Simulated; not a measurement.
System: C$_{4}$H$_{9}$, net charge 0, doublet state. SMILES: [CH2]CCC

Atoms: C1, C2, C3, C4, H5, H6, H7, H8, H9, H10, H11, H12, H13. Bonds: C1-C2, C1-H6, C1-H7, C2-C3, C2-H10, C2-H11, C3-C4, C3-H12, C3-H13, C4-H5, C4-H8, C4-H9.

Bond lengths (Å) and angles (degrees) optimised at HF/3-21G with the program; HF/6-31G* with the program; B3LYP/6-31G* with the program, each started from the B3LYP-D3(BJ)/def2-TZVP structure of the last column. A row stands for all coordinates that are equal there; 11 of 25 kinds are shown. 6-31G* holds six Cartesian d functions.

| coordinate | HF/3-21G | HF/6-31G* | B3LYP/6-31G* | B3LYP-D3(BJ)/def2-TZVP |
|---|---|---|---|---|
| C1-C2 | 1.507 | 1.500 | 1.492 | 1.484 |
| C1-H6 | 1.074 | 1.076 | 1.086 | 1.082 |
| C2-C3 | 1.552 | 1.539 | 1.551 | 1.545 |
| C2-H10 | 1.086 | 1.088 | 1.100 | 1.095 |
| C2-H11 | 1.086 | 1.088 | 1.100 | 1.096 |
| C3-C4 | 1.540 | 1.528 | 1.532 | 1.526 |
| C3-H12 | 1.085 | 1.087 | 1.097 | 1.093 |
| C4-H5 | 1.084 | 1.086 | 1.096 | 1.092 |
| C1-C2-C3 | 112.2 | 113.4 | 113.8 | 113.6 |
| C2-C3-C4 | 111.8 | 112.7 | 112.7 | 112.5 |
| C2-C1-H6 | 120.3 | 120.4 | 120.9 | 120.9 |

Mean signed difference of all 12 bond lengths from B3LYP-D3(BJ)/def2-TZVP: HF/3-21G -0.003 Å, HF/6-31G* -0.004 Å, B3LYP/6-31G* 0.005 Å.
